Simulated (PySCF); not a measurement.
nitrous oxide (N2O), SMILES N#[N+][O-]. Heavy atoms are numbered as in [N:1]#[N+:2][O-:3].

Geometry optimised at PBE0-D3(BJ)/def2-TZVP.

Level of theory: HF/def2-TZVPD (PySCF).

Mulliken values depend strongly on the basis, most of all with diffuse functions as here. ESP charges are fitted to the potential on shells at 1.4 to 2.0 van der Waals radii. Atomic charges (e), one atom of each kind:

| atom | meta-Löwdin | ESP fit | IAO | Mulliken |
|---|---|---|---|---|
| N1 | -0.17 | -0.28 | -0.16 | -0.14 |
| N2 | 0.58 | 0.65 | 0.58 | 0.68 |
| O3 | -0.42 | -0.37 | -0.41 | -0.53 |
